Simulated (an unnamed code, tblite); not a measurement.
Isomers of C₄H₂⁺ (doublet), found by a short tight-binding search and relaxed with PBE-D4/def2-TZVP in the unnamed code.

The xTB rows come from tblite. LC-ωPBE has ω = 0.4 bohr⁻¹. Correlated methods freeze 4 core orbitals. In CCSD on the charge 1 doublet the largest single amplitude is 0.27, so its Hartree–Fock determinant may place the open shell otherwise than the density functionals do.

Run but left out: HF/def2-TZVPP, MP2/def2-TZVPP (A: ⟨S²⟩ 1.16, where a pure state has 0.75).

A: At CCSD(T)/def2-TZVPP T1 of the charge 1 doublet is large (up to 0.055), so the single-reference result is doubtful. At CCSD(T)/def2-TZVPP the charge 1 doublet is spin-contaminated (final ⟨S²⟩ up to 1.16, 0.75 for a pure state). B: At CCSD(T)/def2-TZVPP the charge 1 doublet is spin-contaminated (final ⟨S²⟩ up to 0.88, 0.75 for a pure state). C: At CCSD(T)/def2-TZVPP T1 of the charge 1 doublet is large (up to 0.070), so the single-reference result is doubtful. At CCSD(T)/def2-TZVPP the charge 1 doublet is spin-contaminated (final ⟨S²⟩ up to 1.23, 0.75 for a pure state).

Other spin states weren't relaxed.

A:

Cartesian coordinates in Å:
```
C -0.126 0.451 -0.471
C 0.361 -1.294 1.351
C -0.361 1.295 -1.351
C 0.126 -0.451 0.471
H 0.566 -2.029 2.118
H -0.565 2.029 -2.118
```

B:

```xyz
6

C    -0.406    0.464   -0.972
C    -0.684    0.176    0.370
C     0.406   -0.463    0.972
C     0.684   -0.177   -0.370
H     0.789   -0.900    1.888
H    -0.789    0.901   -1.888
```

C:

Cartesian coordinates in Å:
```
C -0.0333 0.0081 1.0601
C -0.6824 -0.3854 -0.7148
C 0.4263 -0.8683 0.0367
C -0.4915 0.8340 -0.0054
H -0.5253 1.9047 -0.2300
H 1.3062 -1.4930 -0.1466
```

Estimate their order by electronic energy at ωB97M-V/def2-TZVP, counted from the lowest.

A (0.0) < B (19.9) < C (47.1), in kcal/mol.

Do the other levels pick the same lowest one?

All that were run do. Energies above each level's lowest (kcal/mol):

| level | A | B | C |
| --- | --- | --- | --- |
| GFN1-xTB | 0.0 | 37.2 | 51.7 |
| GFN2-xTB | 0.0 | 54.0 | 70.0 |
| PBE-D4/def2-TZVP | 0.0 | 21.3 | 47.0 |
| r2SCAN-D4/def2-TZVP | 0.0 | 18.9 | 46.7 |
| PBE0-D4/def2-TZVP | 0.0 | 17.5 | 44.3 |
| LC-ωPBE/def2-TZVP | 0.0 | 14.6 | 45.3 |
| ωB97M-V/def2-TZVP | 0.0 | 19.9 | 47.1 |
| CCSD/def2-TZVPP | 0.0 | 19.0 | 45.9 |
| CCSD(T)/def2-TZVPP | 0.0 | 18.2 | 43.6 |
Point groups (tolerance 0.1 Å): A D∞h, B D2h, C C2v. Lower isomers may exist.

Wall-clock times with 6 atoms in the input: PBE-D4/def2-TZVP single point in the unnamed code (3 runs), 1.1 to 10 s each on 4 threads; PBE0-D4/def2-TZVP single point in the unnamed code (3 runs), 1.2 to 4.3 s each on 4 threads; r2SCAN-D4/def2-TZVP single point in the unnamed code (3 runs), 1.9 to 4.4 s each on 4 threads; LC-wPBE/def2-TZVP single point in the unnamed code (3 runs), 1.3 to 4.2 s each on 4 threads; wB97M-V/def2-TZVP single point in the unnamed code (3 runs), 3.1 to 16 s each on 4 threads; CCSD(T)/def2-TZVPP single point in the unnamed code (3 runs), 27 to 59 s each on 4 threads. They ran on Arm Neoverse V2. Each time covers all that its run computed. The hosts were shared with other jobs. The unnamed code was a development build.
